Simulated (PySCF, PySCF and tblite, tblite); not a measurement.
**C4H8O2: a path driven as ring inversion, and NMR exchange**

How fast is ring inversion in C4H8O2 (`C1COCOC1`), and when do the exchanging lines merge?

Programs: PySCF 2.14.0 with density-fitted response routines of our own, and tblite 0.8.0. All values are computed, except where a source is named. Atoms count from 0 throughout.

### Step 1. The molecule as given

14 atoms, charge 0, multiplicity 1; geometry from: force field or distance geometry start.

Bonds of the start (Å): C0–C1 1.52, C0–C5 1.51, C0–H6 1.10, C0–H7 1.10, C1–H8 1.08, C1–H9 1.11, C1–O2 1.43, C3–H10 1.09, C3–H11 1.11, C3–O4 1.43, C5–H12 1.11, C5–H13 1.09, O2–C3 1.41, O4–C5 1.42.

### Step 2. GFN2-xTB relaxation, start minimum

Job settings and geometry (Å):

```
{"job": {"xc": "GFN2-xTB", "basis": "xTB", "kind": "relax"}, "charge": 0, "multiplicity": 1}
C     -1.180800    -0.092600    -0.212500
C     -0.475000     1.209800     0.114900
O      0.805000     1.242600    -0.522000
C      1.588600     0.129700    -0.173400
O      0.974200    -1.106600    -0.532200
C     -0.286600    -1.265100     0.107000
H     -1.402400    -0.096400    -1.291100
H     -2.132100    -0.160700     0.332100
H     -1.050800     2.060700    -0.217400
H     -0.330800     1.311400     1.210800
H      2.536600     0.196200    -0.703000
H      1.807000     0.129400     0.911300
H     -0.127500    -1.360400     1.200200
H     -0.726100    -2.198600    -0.247000
```

The run is started by

```sh
$ OMP_NUM_THREADS=1 python ens_run.py task.json out
```

This one command runs the whole study; its stages follow in the order run.

The program printed:

```text
step      E/eV     max force
  0    -565.29042    0.980
  1    -565.32250    0.334
  2    -565.32950    0.293
  3    -565.34208    0.330
  4    -565.34850    0.274
  5    -565.35150    0.086
  6    -565.35211    0.064
  7    -565.35251    0.057
  8    -565.35285    0.054
  9    -565.35315    0.042
 10    -565.35337    0.037
 11    -565.35354    0.037
 12    -565.35366    0.025
 13    -565.35376    0.026
 14    -565.35384    0.026
 15    -565.35391    0.027
 16    -565.35397    0.022
 17    -565.35401    0.014
 18    -565.35403    0.010
 19    -565.35404    0.009
 20    -565.35405    0.006
 21    -565.35405    0.004
 22    -565.35405    0.004
 23    -565.35406    0.005
 24    -565.35406    0.005
 25    -565.35406    0.005
 26    -565.35407    0.003
 27    -565.35407    0.003
 28    -565.35407    0.002
```

Gain 0.064 eV; displacement 0.03 Å root mean square.

### Step 3. Relaxed scan, ring torsion 5 driven

Job settings and geometry (Å):

```
{"job": {"xc": "GFN2-xTB", "basis": "xTB", "coordinate": [["t", [4, 5, 0, 1], 1.0]], "kind": "drive"}, "charge": 0, "multiplicity": 1}
C     -1.202984    -0.089934    -0.223264
C     -0.461688     1.202780     0.122787
O      0.801720     1.233062    -0.514566
C      1.567100     0.119682    -0.169523
O      0.977992    -1.092510    -0.527251
C     -0.275091    -1.259925     0.109233
H     -1.422461    -0.100730    -1.291534
H     -2.132374    -0.163408     0.339810
H     -0.998153     2.084597    -0.230344
H     -0.324925     1.273417     1.214442
H      2.505284     0.193779    -0.722958
H      1.765994     0.128704     0.924828
H     -0.128414    -1.321320     1.200147
H     -0.672678    -2.208665    -0.253972
```

The program printed:

```text
point  coordinate     E/eV
  0    -40.900     -565.30676
  1    -27.900     -565.19966
  2    -14.400     -565.07930
  3     -0.500     -564.99797
  4     13.400     -564.97376
  5     27.300     -565.01198
  6     39.900     -565.16558
  7     53.300     -565.15155
```

The highest point is number 4, 7.7 kcal/mol above the first.

### Step 4. Relaxed scan, ring torsion 1 driven

Job settings and geometry (Å):

```
{"job": {"xc": "GFN2-xTB", "basis": "xTB", "coordinate": [["t", [0, 1, 2, 3], 1.0]], "kind": "drive"}, "charge": 0, "multiplicity": 1}
C     -1.273647    -0.125365     0.008139
C     -0.482135     1.193675    -0.013027
O      0.737076     1.016162    -0.707656
C      1.595742     0.152652    -0.019968
O      0.932310    -0.859340     0.681317
C     -0.243450    -1.267890     0.009592
H     -1.911473    -0.209514    -0.870963
H     -1.896700    -0.163858     0.900921
H     -1.017916     1.981304    -0.543031
H     -0.273823     1.525823     1.013465
H      2.269251    -0.267767    -0.785801
H      2.189300     0.696506     0.734309
H     -0.607962    -2.143293     0.547373
H      0.004549    -1.554457    -1.021884
```

The program printed:

```text
point  coordinate     E/eV
  0    -53.600     -565.13104
  1    -40.000     -565.05560
  2    -26.000     -564.99047
  3    -11.900     -564.96314
  4      2.300     -564.98521
  5     16.600     -565.08632
  6     30.500     -565.20059
  7     43.900     -565.30540
  8     56.800     -565.35277
```

The highest point is number 3, 3.9 kcal/mol above the first.

### Step 5. Nudged elastic band, leg 1

Job settings and geometry (Å):

```
{"job": {"xc": "GFN2-xTB", "basis": "xTB", "kind": "neb"}, "charge": 0, "multiplicity": 1}
C     -1.202984    -0.089934    -0.223264
C     -0.461688     1.202780     0.122787
O      0.801720     1.233062    -0.514566
C      1.567100     0.119682    -0.169523
O      0.977992    -1.092510    -0.527251
C     -0.275091    -1.259925     0.109233
H     -1.422461    -0.100730    -1.291534
H     -2.132374    -0.163408     0.339810
H     -0.998153     2.084597    -0.230344
H     -0.324925     1.273417     1.214442
H      2.505284     0.193779    -0.722958
H      1.765994     0.128704     0.924828
H     -0.128414    -1.321320     1.200147
H     -0.672678    -2.208665    -0.253972
```

The program printed:

```text
image   E - E0 / eV
  0       0.0000
  1       0.0922
  2       0.2620
  3       0.3793
  4       0.2919
  5       0.1991
  6       0.1841
```

The highest point is number 3, 8.7 kcal/mol above the first.

### Step 6. Saddle search, leg 1

Job settings and geometry (Å):

```
{"job": {"xc": "GFN2-xTB", "basis": "xTB", "kind": "saddle"}, "charge": 0, "multiplicity": 1}
C     -1.160586    -0.093066     0.084219
C     -0.429625     1.251422    -0.114499
O      0.858497     1.111514    -0.673024
C      1.580414     0.149306     0.022862
O      1.132276    -1.139610    -0.242422
C     -0.270890    -1.343379    -0.105171
H     -1.992857    -0.160766    -0.617016
H     -1.579049    -0.107424     1.090829
H     -0.977208     1.899211    -0.799453
H     -0.335259     1.769438     0.854394
H      2.613659     0.187762    -0.331455
H      1.549393     0.368733     1.111671
H     -0.419997    -2.028786     0.739841
H     -0.568767    -1.864354    -1.020775
```

The program printed:

```text
step      E/eV     max force
  0    -564.97478   0.0394
  1    -564.97495   0.0577
  2    -564.97523   0.0079
  3    -564.97529   0.0066
  4    -564.97537   0.0200
  5    -564.97539   0.0024
lowest wavenumbers (cm-1): -215.0 52.6 354.6 469.6 518.7 752.0
```

Point group C1; 1 imaginary mode, 215i cm⁻¹, carried by C5, C0, H13, H12. It was not shown to link both ends.

### Step 7. Saddle search, leg 1

Job settings and geometry (Å):

```
{"job": {"xc": "GFN2-xTB", "basis": "xTB", "kind": "saddle"}, "charge": 0, "multiplicity": 1}
C     -1.162722    -0.089501     0.092729
C     -0.423282     1.247239    -0.126865
O      0.857406     1.084361    -0.695474
C      1.582430     0.149767     0.032372
O      1.130829    -1.152990    -0.161671
C     -0.279851    -1.342929    -0.101453
H     -1.997867    -0.160654    -0.603012
H     -1.576748    -0.096285     1.101695
H     -0.972307     1.892413    -0.814380
H     -0.310777     1.771172     0.836323
H      2.611855     0.166892    -0.335655
H      1.562280     0.417261     1.111209
H     -0.475807    -2.055579     0.710291
H     -0.545440    -1.831167    -1.046109
```

The program printed:

```text
step      E/eV     max force
  0    -564.97376   0.0486
  1    -564.97425   0.1681
  2    -564.97399   0.0265
  3    -564.97489   0.0398
  4    -564.97500   0.0975
  5    -564.97516   0.0116
  6    -564.97534   0.0103
  7    -564.97538   0.0135
  8    -564.97539   0.0024
lowest wavenumbers (cm-1): -214.8 51.5 354.3 469.6 518.8 751.9
```

Point group C1; 1 imaginary mode, 215i cm⁻¹, carried by C5, C0, H13, H12. It was not shown to link both ends.

### Step 8. Nudged elastic band, leg 2

Job settings and geometry (Å):

```
{"job": {"xc": "GFN2-xTB", "basis": "xTB", "kind": "neb"}, "charge": 0, "multiplicity": 1}
C     -1.272985    -0.125173     0.005583
C     -0.482584     1.194519    -0.015823
O      0.737681     1.017457    -0.708687
C      1.596134     0.155142    -0.019227
O      0.932518    -0.855915     0.683103
C     -0.241879    -1.266805     0.010470
H     -1.909236    -0.210964    -0.874497
H     -1.897626    -0.162811     0.897299
H     -1.018469     1.981037    -0.547451
H     -0.276105     1.527713     1.010712
H      2.270611    -0.265938    -0.783898
H      2.188926     0.700388     0.734546
H     -0.606063    -2.141733     0.549177
H      0.007782    -1.554897    -1.020096
```

The program printed:

```text
image   E - E0 / eV
  0       0.0000
  1       0.0799
  2       0.2053
  3       0.1254
  4      -0.0666
  5      -0.1455
  6      -0.1841
```

The highest point is number 2, 4.7 kcal/mol above the first.

### Step 9. Saddle search, leg 2

Job settings and geometry (Å):

```
{"job": {"xc": "GFN2-xTB", "basis": "xTB", "kind": "saddle"}, "charge": 0, "multiplicity": 1}
C     -1.225043    -0.130115     0.043740
C     -0.538893     1.252758    -0.010546
O      0.874195     1.286346    -0.170214
C      1.617087     0.111570     0.034121
O      0.961694    -0.894648     0.719238
C     -0.201909    -1.266821     0.011239
H     -1.917425    -0.242146    -0.790374
H     -1.795474    -0.196084     0.970319
H     -0.930133     1.834845    -0.851769
H     -0.770473     1.801230     0.912499
H      1.940756    -0.263973    -0.961678
H      2.503172     0.382015     0.621237
H     -0.590179    -2.162292     0.498809
H      0.072626    -1.512686    -1.026623
```

The program printed:

```text
step      E/eV     max force
  0    -564.96469   0.0323
  1    -564.96393   0.0205
  2    -564.96481   0.1137
  3    -564.96450   0.0112
  4    -564.96535   0.0373
  5    -564.96485   0.0070
  6    -564.96539   0.0083
  7    -564.96596   0.0149
  8    -564.96655   0.0149
  9    -564.96737   0.0230
 10    -564.96816   0.0265
 11    -564.96891   0.0137
 12    -564.96955   0.0444
 13    -564.96926   0.0055
 14    -564.96964   0.0143
 15    -564.96992   0.0158
 16    -564.97007   0.0079
 17    -564.97009   0.0041
lowest wavenumbers (cm-1): -252.0 69.0 327.3 455.8 486.8 702.5
```

Point group C1; 1 imaginary mode, 252i cm⁻¹, carried by O2, C1, H9, H8. Steps downhill from it reached both ends.

### Step 10. Shieldings, start: B3LYP/pcSseg-1

Job settings and geometry (Å):

```
{"job": {"kind": "nmr", "xc": "B3LYP", "basis": "pcSseg-1", "pop": false}, "charge": 0, "multiplicity": 1}
C     -1.202984    -0.089934    -0.223264
C     -0.461688     1.202780     0.122787
O      0.801720     1.233062    -0.514566
C      1.567100     0.119682    -0.169523
O      0.977992    -1.092510    -0.527251
C     -0.275091    -1.259925     0.109233
H     -1.422461    -0.100730    -1.291534
H     -2.132374    -0.163408     0.339810
H     -0.998153     2.084597    -0.230344
H     -0.324925     1.273417     1.214442
H      2.505284     0.193779    -0.722958
H      1.765994     0.128704     0.924828
H     -0.128414    -1.321320     1.200147
H     -0.672678    -2.208665    -0.253972
```

The program printed:

```text
coarse grid: 11480 points
cycle   1  E = -307.4581384889  dE =  8.471e-01  |g| = 7.952e-01  |ddm| = 3.196e+00
cycle   2  E = -307.3186813757  dE =  1.395e-01  |g| = 1.193e+00  |ddm| = 1.570e+00
cycle   3  E = -307.5682657132  dE = -2.496e-01  |g| = 9.280e-02  |ddm| = 1.056e+00
cycle   4  E = -307.5696926376  dE = -1.427e-03  |g| = 3.526e-02  |ddm| = 8.276e-02
cycle   5  E = -307.5699793834  dE = -2.867e-04  |g| = 9.029e-03  |ddm| = 3.295e-02
cycle   6  E = -307.5699969665  dE = -1.758e-05  |g| = 7.384e-04  |ddm| = 7.075e-03
cycle   7  E = -307.5699970685  dE = -1.020e-07  |g| = 3.267e-04  |ddm| = 8.247e-04
final grid: 110224 points
cycle   8  E = -307.6401414247  dE = -3.911e-05  |g| = 7.410e-03  |ddm| = 2.200e-02
cycle   9  E = -307.6401305153  dE =  1.091e-05  |g| = 1.071e-02  |ddm| = 1.065e-02
cycle  10  E = -307.6401524470  dE = -2.193e-05  |g| = 8.715e-04  |ddm| = 6.459e-03
cycle  11  E = -307.6401525984  dE = -1.514e-07  |g| = 2.093e-04  |ddm| = 9.915e-04
cycle  12  E = -307.6401526071  dE = -8.704e-09  |g| = 3.773e-05  |ddm| = 1.989e-04
cycle  13  E = -307.6401526074  dE = -2.688e-10  |g| = 9.185e-06  |ddm| = 3.899e-05
converged SCF energy = -307.6401526074

GIAO shielding tensors (ppm)
atom      isotropic    diamagn.    paramagn.     s11        s22        s33       span
  0 C      149.880     249.357     -99.477    138.960    149.065    161.616     22.655
  1 C      109.703     244.783    -135.080     86.135     96.218    146.756     60.621
  2 O      248.959     397.463    -148.503    167.249    262.379    317.250    150.000
  3 C       81.861     242.077    -160.216     59.752     82.191    103.639     43.887
  4 O      248.958     397.464    -148.505    167.230    262.379    317.265    150.035
  5 C      109.703     244.779    -135.076     86.131     96.220    146.759     60.628
  6 H       29.657      30.591      -0.934     26.631     28.024     34.316      7.684
  7 H       30.901      30.428       0.474     27.872     27.896     36.936      9.064
  8 H       27.566      29.091      -1.525     23.607     26.697     32.393      8.786
  9 H       28.132      30.487      -2.355     23.975     27.842     32.579      8.604
 10 H       26.564      27.986      -1.422     22.490     25.887     31.315      8.825
 11 H       26.934      29.665      -2.731     22.054     27.296     31.453      9.400
 12 H       28.132      30.488      -2.355     23.975     27.842     32.579      8.604
 13 H       27.566      29.091      -1.525     23.608     26.697     32.393      8.786
```

Wall time 13 s (1 thread of Intel Xeon at 2.80GHz, shared host); peak memory 0.71 GiB.

Key values: HOMO -7.38 eV, LUMO 1.22 eV; dipole 2.04 D.

### Step 11. Shieldings, saddle of leg 2: B3LYP/pcSseg-1

Job settings and geometry (Å):

```
{"job": {"kind": "nmr", "xc": "B3LYP", "basis": "pcSseg-1", "pop": false}, "charge": 0, "multiplicity": 1}
C     -1.222358    -0.124705     0.179136
C     -0.550662     1.228263    -0.110595
O      0.864940     1.219458    -0.248205
C      1.626689     0.092216     0.111343
O      0.938760    -0.993374     0.630644
C     -0.235494    -1.248147    -0.114237
H     -2.126317    -0.231147    -0.418806
H     -1.491217    -0.186442     1.234807
H     -0.919799     1.635142    -1.059610
H     -0.802515     1.943873     0.683802
H      2.176302    -0.211779    -0.804701
H      2.354542     0.391333     0.879327
H     -0.613249    -2.213820     0.224198
H      0.000378    -1.300870    -1.187104
```

The program printed:

```text
coarse grid: 11480 points
cycle   1  E = -307.4428294244  dE =  8.290e-01  |g| = 7.983e-01  |ddm| = 3.203e+00
cycle   2  E = -307.3172173207  dE =  1.256e-01  |g| = 1.167e+00  |ddm| = 1.502e+00
cycle   3  E = -307.5524563891  dE = -2.352e-01  |g| = 8.839e-02  |ddm| = 9.781e-01
cycle   4  E = -307.5537430350  dE = -1.287e-03  |g| = 3.251e-02  |ddm| = 7.497e-02
cycle   5  E = -307.5539835671  dE = -2.405e-04  |g| = 8.897e-03  |ddm| = 3.073e-02
cycle   6  E = -307.5540005195  dE = -1.695e-05  |g| = 1.093e-03  |ddm| = 6.905e-03
cycle   7  E = -307.5540006864  dE = -1.669e-07  |g| = 5.945e-04  |ddm| = 1.102e-03
final grid: 110224 points
cycle   8  E = -307.6242004699  dE = -3.408e-05  |g| = 7.683e-03  |ddm| = 2.015e-02
cycle   9  E = -307.6241889930  dE =  1.148e-05  |g| = 1.101e-02  |ddm| = 1.121e-02
cycle  10  E = -307.6242124644  dE = -2.347e-05  |g| = 8.552e-04  |ddm| = 6.773e-03
cycle  11  E = -307.6242126074  dE = -1.430e-07  |g| = 1.927e-04  |ddm| = 9.105e-04
cycle  12  E = -307.6242126148  dE = -7.360e-09  |g| = 3.311e-05  |ddm| = 1.757e-04
cycle  13  E = -307.6242126149  dE = -1.899e-10  |g| = 1.068e-05  |ddm| = 3.154e-05
converged SCF energy = -307.6242126149

GIAO shielding tensors (ppm)
atom      isotropic    diamagn.    paramagn.     s11        s22        s33       span
  0 C      152.767     249.491     -96.724    142.793    156.167    159.342     16.549
  1 C      117.963     240.437    -122.474     95.349     98.659    159.881     64.532
  2 O      306.696     397.954     -91.258    233.312    284.211    402.565    169.252
  3 C       84.210     238.673    -154.462     66.718     80.228    105.684     38.966
  4 O      269.746     397.719    -127.973    209.213    293.818    306.207     96.994
  5 C      116.106     245.766    -129.660     91.249    102.964    154.106     62.857
  6 H       30.342      30.321       0.021     26.699     28.063     36.265      9.566
  7 H       29.581      30.810      -1.229     26.000     28.190     34.553      8.553
  8 H       27.526      29.145      -1.619     22.690     27.171     32.717     10.027
  9 H       27.348      28.710      -1.363     22.641     26.905     32.497      9.856
 10 H       26.303      28.486      -2.183     21.086     26.453     31.369     10.283
 11 H       26.282      27.953      -1.671     21.943     25.834     31.069      9.126
 12 H       27.847      29.260      -1.413     24.065     26.663     32.812      8.748
 13 H       28.277      30.627      -2.350     24.398     27.360     33.073      8.675
```

It took 17 s on 1 thread of Intel Xeon at 2.80GHz, shared host; peak memory 0.72 GiB.

In short: HOMO -6.68 eV, LUMO 1.02 eV; dipole 1.74 D.

The fields below are evaluated on a grid from the run's orbitals.

Frontier orbitals at B3LYP/pcSseg-1, with the share of their density that lies nearest to each atom:

```
orbital  energy (eV)                                            lies on
   HOMO        -6.68                         O2 47 %; O4 12 %; H10 11 %
   LUMO         1.02  H6, H8 about 15 % each; 4 H atoms about 11 % each
```

ELF in a plane through or near 5 of the atoms.

Values, 10 rows by 14 columns:
```
0.00 0.00 0.00 0.00 0.00 0.00 0.00 0.00 0.00 0.00 0.00 0.00 0.00 0.00
0.00 0.00 0.00 0.00 0.00 0.00 0.00 0.00 0.00 0.00 0.00 0.00 0.00 0.00
0.00 0.00 0.00 0.00 0.03 0.30 0.12 0.02 0.19 0.06 0.00 0.00 0.00 0.00
0.00 0.00 0.00 0.01 0.14 0.87 0.79 0.39 0.72 0.25 0.01 0.00 0.00 0.00
0.00 0.00 0.03 0.27 0.40 0.83 0.66 0.52 0.81 0.32 0.16 0.04 0.00 0.00
0.00 0.00 0.03 0.50 0.70 0.56 0.13 0.49 0.32 0.89 0.99 0.77 0.00 0.00
0.00 0.00 0.00 0.01 0.19 0.61 0.54 0.76 0.56 0.22 0.61 0.16 0.00 0.00
0.00 0.00 0.00 0.00 0.03 0.04 0.27 0.98 0.98 0.11 0.00 0.00 0.00 0.00
0.00 0.00 0.00 0.00 0.00 0.00 0.06 0.66 0.55 0.01 0.00 0.00 0.00 0.00
0.00 0.00 0.00 0.00 0.00 0.00 0.00 0.00 0.00 0.00 0.00 0.00 0.00 0.00
```
The map spans 9.8 Å across and 9.7 Å up, centred on the molecule. Atoms in the plane (x, y in Å): C1 (0.6, 1.2), O2 (-0.8, 1.3), C3 (-1.6, 0.2), C5 (0.1, -1.3), H6 (2.1, -0.4).

log10 of the density (e/Å³) in the same plane.

Values, 10 rows by 14 columns:
```
-4.0 -4.0 -4.0 -4.0 -4.0 -4.0 -4.0 -4.0 -4.0 -4.0 -4.0 -4.0 -4.0 -4.0
-4.0 -4.0 -4.0 -4.0 -4.0 -4.0 -3.8 -3.3 -3.2 -3.4 -4.0 -4.0 -4.0 -4.0
-4.0 -4.0 -4.0 -3.7 -2.4 -1.7 -1.6 -1.7 -1.5 -1.9 -2.8 -3.9 -4.0 -4.0
-4.0 -4.0 -2.9 -2.2 -1.2  0.1  0.3 -0.2  0.0 -0.9 -2.1 -3.2 -4.0 -4.0
-4.0 -3.2 -2.1 -0.9 -0.2  0.3  0.2  0.0  0.2 -0.5 -1.4 -2.3 -3.4 -4.0
-4.0 -3.2 -2.0 -0.8  0.0  0.0 -0.5 -0.3  0.4  0.3 -0.2 -1.5 -2.9 -4.0
-4.0 -4.0 -2.9 -2.0 -1.1 -0.3  0.0  1.5 -0.2 -0.9 -1.3 -2.2 -3.3 -4.0
-4.0 -4.0 -4.0 -3.4 -2.3 -1.7 -1.0 -0.1 -0.6 -1.8 -2.8 -3.5 -4.0 -4.0
-4.0 -4.0 -4.0 -4.0 -4.0 -3.1 -2.3 -1.8 -2.0 -2.8 -3.9 -4.0 -4.0 -4.0
-4.0 -4.0 -4.0 -4.0 -4.0 -4.0 -4.0 -3.7 -3.8 -4.0 -4.0 -4.0 -4.0 -4.0
```
The map spans 9.8 Å across and 9.7 Å up, centred on the molecule. Atoms in the plane (x, y in Å): C1 (0.6, 1.2), O2 (-0.8, 1.3), C3 (-1.6, 0.2), C5 (0.1, -1.3), H6 (2.1, -0.4).

On the surface of density 0.002 e/bohr³ the electrostatic potential runs from -1.44 V near O2 to 0.83 V near H6.

(Part 1 of 3 ends here.)
